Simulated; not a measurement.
Seven cases of atomisation energy of first-row species (electronic energies, kcal/mol); geometries: B3LYP-D3(BJ)/def2-TZVP. The cases were drawn at random from those of this class that have a high level and all functionals, leaving out states under which another spin lies or may lie. Left out are anions, K, Ca, elements past Kr, ionisation of Li, Na and Mg, pi-pi* triplets of linear molecules and other triplets made from a closed-shell parent. Runs that doubt their state, and full CI more than 15 mEh from coupled cluster, are set aside; a case stays where another high level and all functionals remain. AFQMC serves as high level only in triple zeta or larger, with a steady walk, a bar under 0.8 kcal/mol and agreement with other high levels or trials where they ran; where none ran, an unstable determinant or (outside 3d species) a high T1 diagnostic also bars it, so strongly correlated cases are thinned. No case was kept or dropped by the size of a functional's miss. High levels with a bar over 0.5 kcal/mol are left out too, and the seventh case lies inside the range of the six. Affinities count positive where energy is released, gaps as the second state minus the first. r2SCAN is by the program in def2-TZVPD. High levels: P = CCSD(T)/CBS(cc-pVQZ,cc-pV5Z) + [CCSDT(Q) - CCSD(T)]/cc-pVDZ + core + X2C; Q = CCSD(T)/CBS(cc-pVQZ,cc-pV5Z) + [CCSDT(Q) - CCSD(T)]/cc-pVTZ + core + X2C; R = CCSD(T)/CBS(cc-pVTZ,cc-pVQZ) + [CCSDT(Q) - CCSD(T)]/cc-pVDZ + core + X2C. Radicals and triplets start from unrestricted determinants; spin-orbit coupling is neglected. CBS(X,Y): correlation extrapolated as X^-3, Hartree-Fock from the larger set (Q,5: extrapolated as (X+1)exp(-9√X)). A bracket is a step between two methods taken in the basis named. The functionals are non-relativistic, so their misses hold any scalar relativity. 'core' is core correlation in cc-pwCVTZ, 'X2C' scalar relativity in cc-pVTZ-DK, both at CCSD(T). Where a partner has so few electrons that a lower coupled-cluster level is exact, that level stands in.

```tsv
case	r2SCAN	level	high level
C4H6 (SMILES C=C1CC1)	996.1	R	994.1
H2BO2 (SMILES B(O)[O], doublet)	472.5	R	465.7
C3H5F (SMILES C/C=C\F)	871.3	R	871.5
B2F4 (SMILES FB(F)B(F)F)	703.7	P	698.6
C4H6 (SMILES C1=CCC1)	1001.0	P	1001.7
NO2 (SMILES [O]N=O, doublet)	238.4	Q	227.7
C2H3F3 (SMILES CC(F)(F)F)	763.8	R	withheld
```

Question: Fit a straight line from r2SCAN to the high level over the first six rows by least squares, predict the seventh, and compare with the calculation.

Answer: Means: r2SCAN 713.83, high level 709.88. Sxx = 471316, Sxy = 477764, slope 1.0137, intercept -13.73 kcal/mol; residual standard deviation 1.5 kcal/mol. Seventh row: 1.0137·(763.8) -13.73 = 760.5 kcal/mol. The calculation gave 762.4 kcal/mol: the line differs from it by -1.9, r2SCAN itself by +1.4.
